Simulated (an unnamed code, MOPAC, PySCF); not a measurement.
Gas-phase reaction in SMILES: ClC(Cl)Cl [chloroform] → Cl[C-](Cl)Cl + H+

Wanted: gas-phase deprotonation energy (enthalpy at 298 K), in kcal/mol. Conventions: non-relativistic; no spin-orbit coupling; 6-31G* and kin with 6d, 5d where marked; dispersion terms only where a functional's name holds one; frozen cores in correlated levels. CBS(X,Y): correlation extrapolated as X^-3; Hartree-Fock from the larger set. The bracket is a focal-point correction in the basis named. First-principles rows: single points at B3LYP-D3(BJ) geometries (unnamed code), with unscaled harmonic terms from B3LYP/6-31G* (unnamed code) at its own minima. Semi-empirical rows: MOPAC heats of formation at their own minima for 298 K, the proton's as measured. Anions need diffuse functions, which STO-3G, LANL2DZ, def2-SVP, cc-pVDZ and Pople sets without + lack.

```tsv
species	coefficient	E at PBE/6-31G* (unnamed code), Eh	E at M06-2X/def2-TZVPD (PySCF), Eh	H(298 K) - E, kcal/mol	heat of formation at PM3 (MOPAC), kcal/mol
ClC(Cl)Cl	-1	-1418.62788	-1419.29016	15.91	-20.90
Cl[C-](Cl)Cl	+1	-1418.04267	-1418.70674	6.86	-35.20
H+	+1	0.00000	0.00000	1.48	365.69
```

Coupled cluster (unnamed code) is a level with limits of its own, used here on species with T1 under 0.025 (0.045 for open shells) and stable references: RI-MP2/CBS(aug-cc-pV(T+d)Z,aug-cc-pV(Q+d)Z)+[CCSD(T)-MP2]/aug-cc-pV(T+d)Z. Value to compare with, RI-MP2/CBS(aug-cc-pV(T+d)Z,aug-cc-pV(Q+d)Z)+[CCSD(T)-MP2]/aug-cc-pV(T+d)Z (unnamed code): 359.4 kcal/mol. 1 Eh = 627.5095 kcal/mol.

Task: Work the quantity out at each level, and compare with RI-MP2/CBS(aug-cc-pV(T+d)Z,aug-cc-pV(Q+d)Z)+[CCSD(T)-MP2]/aug-cc-pV(T+d)Z (unnamed code).

Result: 
- PBE/6-31G*: the sum of coefficient times E is 0.58521 Eh, or 367.22 kcal/mol; the thermal terms add -7.57. Result: 359.7 kcal/mol. Its difference against RI-MP2/CBS(aug-cc-pV(T+d)Z,aug-cc-pV(Q+d)Z)+[CCSD(T)-MP2]/aug-cc-pV(T+d)Z (unnamed code) is 0.3 kcal/mol.
- M06-2X/def2-TZVPD: the sum of coefficient times E is 0.58342 Eh, or 366.10 kcal/mol; the thermal terms add -7.57. Result: 358.5 kcal/mol. Its difference against RI-MP2/CBS(aug-cc-pV(T+d)Z,aug-cc-pV(Q+d)Z)+[CCSD(T)-MP2]/aug-cc-pV(T+d)Z (unnamed code) is -0.9 kcal/mol.
- PM3: the sum of coefficient times heat of formation is 351.39 kcal/mol; it needs no thermal term. Its difference against RI-MP2/CBS(aug-cc-pV(T+d)Z,aug-cc-pV(Q+d)Z)+[CCSD(T)-MP2]/aug-cc-pV(T+d)Z (unnamed code) is -8.0 kcal/mol.
